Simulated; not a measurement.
Reaction (SMILES): CC(C)CN -> [CH2]C(C)C + [NH2] (NH2) (the C-N bond breaks)

Wanted: bond dissociation energy (enthalpy at 298 K), in kcal/mol. Set-up: frozen cores in correlated levels; LANL2DZ all-electron up to Ne; 6-311+G** with 5d; non-relativistic; open shells spin-unrestricted; spin-orbit terms left out; 6-31G* and kin with 6d, 5d where marked. First-principles rows: single points at B3LYP-D3(BJ) geometries, with unscaled harmonic terms from B3LYP/6-31G* at its own minima.

| level | program | bond dissociation energy (enthalpy at 298 K) (kcal/mol) |
|---|---|---|
| MP2/STO-3G | unnamed code | 83.8 |
| MP2/3-21G | unnamed code | 81.9 |
| MP2/LANL2DZ | unnamed code | 76.8 |
| MP2/6-31G* | unnamed code | 87.4 |
| MP2/6-311+G** | unnamed code | 88.0 |

No value to compare with is used here. The 5 habitual levels span 76.8 (MP2/LANL2DZ) to 88.0 kcal/mol (MP2/6-311+G**).

The sets are all those run for this method; left out are runs that failed, that the program found above a lower state of the same kind, or whose <S^2> lies over 0.5 above the pure value.
